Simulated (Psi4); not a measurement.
# C2H4O2 (glycolaldehyde) at B2PLYP/def2-SVPD (density fitting for correlation)

What is the vertical ionisation energy of C2H4O2 (glycolaldehyde) at B2PLYP/def2-SVPD (density fitting for correlation)? 

The calculation is run with Psi4 1.11.

1 further run of the same task is left out (set aside as unsound or not needed).

## 1. The molecule

The species is C2H4O2 (8 atoms), meant as a singlet with charge 0. SMILES: `O=CCO`. The coordinates come from a PBE0-D4/def2-TZVP relaxation. This is one conformer, not always the lowest.

Bond lengths: O1–C2 1.203 Å, C2–C3 1.497 Å, C3–O4 1.387 Å, C2–H5 1.108 Å, C3–H6 1.102 Å, C3–H7 1.102 Å, O4–H8 0.969 Å. Angles: O1–C2–C3 121.7°, C2–C3–O4 112.2°, O1–C2–H5 121.6°, C3–C2–H5 116.7°, C2–C3–H6 107.5°, C2–C3–H7 107.6°, O4–C3–H6 111.6°, O4–C3–H7 111.6°, C3–O4–H8 105.9°, H6–C3–H7 106.0°.

## 2. The energy at B2PLYP/def2-SVPD (density fitting for correlation)

job.in reads:

```
memory 1.6 GB

molecule geom {
  O     -0.677400    -0.184900    -1.577900
  C      0.186000     0.292000    -0.889600
  C      0.244700     0.041200     0.584700
  O     -0.787900    -0.777200     1.017500
  H      0.977600     0.938900    -1.315800
  H      1.230800    -0.397100     0.808100
  H      0.225200     1.020400     1.089600
  H     -1.306900    -0.990500     0.227600
  units angstrom
  symmetry c1
  no_reorient
  no_com
}

set basis def2-SVPD
set puream true
set e_convergence 1e-09
set d_convergence 1e-08
set scf_type pk
set dft_radial_points 99
set dft_spherical_points 590
set num_frozen_docc 4

e = energy('b2plyp')
```

Started as:

```bash
$ psi4 -n 1 job.in job.out
```

job.out (excerpt; [...] marks lines left out):

```text
[...]
  Running in c1 symmetry.
[...]
  Nuclear repulsion =  120.277890897721306
[...]
  Multiplicity = 1
[...]
  Nalpha       = 16
  Nbeta        = 16
[...]
    Number of basis functions: 118
[...]
   @RKS iter   1:  -228.29396133312798   -3.85220e-01   5.36761e-03 ADIIS/DIIS
[...]
   @RKS iter  12:  -228.46276110025525   -4.54747e-12   2.49138e-09 DIIS
[...]
    Orbital Energies [Eh]
    ---------------------
    Doubly Occupied:
       1A    -19.765946     2A    -19.747825     3A    -10.746837
       4A    -10.700794     5A     -1.222937     6A     -1.168255
       7A     -0.852715     8A     -0.690855     9A     -0.626900
      10A     -0.580744    11A     -0.567142    12A     -0.520653
      13A     -0.465312    14A     -0.452495    15A     -0.369230
      16A     -0.361608
[...]
  @RKS Final Energy:  -228.46276110025525
   => Energetics <=
    Nuclear Repulsion Energy =            120.2778908977213064
    One-Electron Energy =                -549.6540595728853305
    Two-Electron Energy =                 215.0207377442811776
    DFT Exchange-Correlation Energy =     -14.1073301693723909
    Empirical Dispersion Energy =           0.0000000000000000
    VV10 Nonlocal Energy =                  0.0000000000000000
    Total Energy =                       -228.4627611002552499
[...]
 Multipole Moments:
 ------------------------------------------------------------------------------------
     Multipole            Electronic (a.u.)      Nuclear  (a.u.)        Total (a.u.)
 ------------------------------------------------------------------------------------
 L = 1.  Multiply by 2.5417464519 to convert [e a0] to [Debye]
 Dipole X            :         16.0160973          -15.1395409            0.8765565
 Dipole Y            :         10.2979153           -9.6865471            0.6113682
 Dipole Z            :         10.4509209          -10.3993518            0.0515690
 Magnitude           :                                                    1.0699447
[...]
```

Run time: 27 s. Hardware: 1 thread of Intel Xeon Platinum 8488C (Sapphire Rapids), shared host; peak memory 0.71 GiB.

## 3. The doublet cation

run.py reads:

```python
import numpy as np
from ase.calculators.psi4 import Psi4
from ase import Atoms

a = Atoms(['O', 'C', 'C', 'O', 'H', 'H', 'H', 'H'], positions=[
    [-0.677400, -0.184900, -1.577900],
    [0.186000, 0.292000, -0.889600],
    [0.244700, 0.041200, 0.584700],
    [-0.787900, -0.777200, 1.017500],
    [0.977600, 0.938900, -1.315800],
    [1.230800, -0.397100, 0.808100],
    [0.225200, 1.020400, 1.089600],
    [-1.306900, -0.990500, 0.227600],
])
calc = Psi4(atoms=a, method='b2plyp', basis='def2-SVPD', memory='1600MB', num_threads=1, charge=1, multiplicity=2, label='psi4-calc', reference='uks')
calc.psi4.set_options({'puream': True, 'e_convergence': 1e-09, 'd_convergence': 1e-08, 'scf_type': 'pk', 'dft_radial_points': 99, 'dft_spherical_points': 590, 'num_frozen_docc': 4, 'maxiter': 200})
a.calc = calc

print(f'energy: {a.get_potential_energy():.6f} eV')
```

Started as:

```bash
$ python run.py
```

psi4-calc.dat (excerpt; [...] marks lines left out):

```text
[...]
  Running in c1 symmetry.
[...]
  Nuclear repulsion =  120.277890897721292
[...]
  Multiplicity = 2
[...]
  Nalpha       = 16
  Nbeta        = 15
[...]
    Number of basis functions: 118
[...]
   @UKS iter   1:  -227.95199072237040   -4.32490e-02   4.28608e-03 DIIS/ADIIS
[...]
   @UKS iter  18:  -228.07531467829844   -2.59774e-11   6.47759e-09 DIIS
[...]
   @S^2 Observed:                7.638425417E-01
[...]
    Orbital Energies [Eh]
    ---------------------
    Alpha Occupied:
       1A    -20.191105     2A    -19.971842     3A    -11.064698
       4A    -10.964211     5A     -1.617151     6A     -1.405253
       7A     -1.134703     8A     -0.997056     9A     -0.959401
      10A     -0.904795    11A     -0.865444    12A     -0.782240
      13A     -0.775625    14A     -0.761585    15A     -0.668223
      16A     -0.591821
    Alpha Virtual:
      17A     -0.287117    18A     -0.142241    19A     -0.124334
      20A     -0.093026    21A     -0.078074    22A     -0.058394
      23A     -0.050907    24A     -0.033679    25A     -0.028694
[...]
  @UKS Final Energy:  -228.07531467829844
   => Energetics <=
    Nuclear Repulsion Energy =            120.2778908977212922
    One-Electron Energy =                -540.4401442047940236
    Two-Electron Energy =                 206.0185007527235257
    DFT Exchange-Correlation Energy =     -13.9315621239492486
    Empirical Dispersion Energy =           0.0000000000000000
    VV10 Nonlocal Energy =                  0.0000000000000000
    Total Energy =                       -228.0753146782984402
[...]
 Multipole Moments:
 ------------------------------------------------------------------------------------
     Multipole            Electronic (a.u.)      Nuclear  (a.u.)        Total (a.u.)
 ------------------------------------------------------------------------------------
 L = 1.  Multiply by 2.5417464519 to convert [e a0] to [Debye]
 Dipole X            :         -0.9178387            2.1223770            1.2045383
 Dipole Y            :         -0.1535785            1.2086833            1.0551048
 Dipole Z            :         -2.5095204            1.4957026           -1.0138177
 Magnitude           :                                                    1.8952533
[...]
```

The script printed:

```text
energy: -6211.853425 eV
```

Wall time 54 s (1 thread of Intel Xeon Platinum 8488C (Sapphire Rapids), shared host); peak memory 0.72 GiB.

## 4. Summary of results

Level: B2PLYP/def2-SVPD (density fitting for correlation), 4 core orbitals frozen.

| quantity | value |
| --- | --- |
| singlet C2H4O2: total energy | -228.68302 Eh |
| singlet C2H4O2: HOMO energy (SCF part's orbitals) | -9.84 eV |
| singlet C2H4O2: LUMO energy (SCF part's orbitals) | 0.39 eV |
| singlet C2H4O2: HOMO–LUMO gap (SCF part's orbitals) | 10.23 eV |
| doublet cation: total energy | -228.28140 Eh |
| doublet cation: HOMO energy (SCF part's orbitals) (highest over α and β) | -16.09 eV |
| doublet cation: LUMO energy (SCF part's orbitals) (lowest over α and β) | -11.24 eV |
| doublet cation: ⟨S²⟩ | 0.764 |
| vertical ionisation energy (to the doublet cation) | 10.929 eV |

Removing an electron at fixed nuclei costs 10.93 eV (252 kcal/mol). The negative HOMO energy of the first species, 9.84 eV, lies 1.09 eV below that difference.
